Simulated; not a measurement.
We consider zinc-blende BeSe, described by r²SCAN+rVV10 (plane waves, PAW).

Run with plane-wave cutoff 560 eV, 12×12×12 k mesh, Fermi–Dirac smearing 0.01 eV, scalar-relativistic PAW data made under PBE.

Response to compression and expansion:

```tsv
V (Å³/atom)	P (GPa)	direct gap at Γ (eV)	smallest gap on the k mesh (eV)
16.028	5.68	5.557	2.911
16.369	3.60	5.383	2.960
16.710	1.71	5.214	3.006
17.051	0.00	5.052	3.049
17.392	-1.55	4.896	3.090
17.733	-2.96	4.745	3.127
18.074	-4.24	4.599	3.163
```

The fundamental gap (3.05 eV at the equilibrium volume, with added k points) lies elsewhere than Γ–Γ.

Spin–orbit coupling is not included.
